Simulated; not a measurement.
Input file for the program: U-CCSD(T)/cc-pVTZ on H2O (SMILES O), a point of a bond scan (R = 1.444 Å).

Input:
```yaml
crystal:
  periodic: [false, false, false]
  atoms:
    - {symbol: O, position_ang: [-0.00055017, 0.11688585, 0.00000000]}
    - {symbol: H, position_ang: [-1.14393456, -0.76515925, 0.00000000]}
    - {symbol: H, position_ang: [0.76720777, -0.46394262, 0.00000000]}
basis:
  gaussian:
    orbitals: cc-pVTZ
correlation: {method: ccsd_t, electrons: outside_noble_gas}
scf: {omitted_lower_state_checks: [cluster_reference]}
magnetization: {spin_polarized: true, initial_magnetization: 0}
```

Program output:

```
Functional definition: HF
[...]
these checks for a lower state are left out or cut short: cluster_reference
integrals: 0.03 GiB planned
338 factors; integrals over basis functions are off by at most 1.1e-3 eV
mean field: 0.08 GiB planned
mean field evaluation 1: about -2063.8968 eV, gradient 2.5e1 eV
mean field evaluation 2: about -2063.8968 eV, gradient 2.5e1 eV
mean field evaluation 4: about -2066.5845 eV, gradient 1.8e0 eV
mean field evaluation 8: about -2066.6223 eV, gradient 2.5e-4 eV
mean field evaluation 16: about -2066.7640 eV, gradient 1.3e-1 eV
mean field evaluation 32: about -2066.7526 eV, gradient 6.4e-1 eV
mean field -2066.76518061 eV, -75.9522194836 hartree, gradient 1.3e-6 eV, S^2 0.328006; 3 other end points of the search recorded, 0 dependent functions left out
1 core orbitals not correlated
reference -2066.76518061 eV, -75.9522194836 hartree; 4, 4 occupied and 53, 53 virtual orbitals, 338 factors
second order -6.78200285 eV of doubles, -0.00000000 eV of singles
coupled cluster: 0.13 GiB planned
cycle   1  -6.87902770 eV  change   -9.7e-2 eV  update   8.7e-2
cycle   2  -7.25294378 eV  change   -3.7e-1 eV  update   5.2e-2
cycle   3  -7.55503094 eV  change   -3.0e-1 eV  update   4.2e-2
cycle   4  -7.59776329 eV  change   -4.3e-2 eV  update   1.9e-2
cycle   5  -7.63571880 eV  change   -3.8e-2 eV  update   6.1e-3
cycle   6  -7.63568337 eV  change    3.5e-5 eV  update   2.7e-3
cycle   7  -7.63546404 eV  change    2.2e-4 eV  update   1.0e-3
cycle   8  -7.63586849 eV  change   -4.0e-4 eV  update   4.8e-4
cycle   9  -7.63649908 eV  change   -6.3e-4 eV  update   1.6e-4
cycle  10  -7.63640056 eV  change    9.9e-5 eV  update   4.2e-5
cycle  11  -7.63645693 eV  change   -5.6e-5 eV  update   1.2e-5
cycle  12  -7.63644445 eV  change    1.2e-5 eV  update   6.0e-6
cycle  13  -7.63644588 eV  change   -1.4e-6 eV  update   2.6e-6
coupled cluster: 0.13 GiB planned
perturbative correction -0.27461000 eV, -0.0100917315 hartree
Total energy: -2074.67623649 eV, -76.2429454249 hartree
Checks for a lower state left out: cluster_reference
```

Self-consistency was reached. Its determinant has ⟨S²⟩ = 0.33, a mixture of spin states.

Cost: roughly 5 core-seconds.
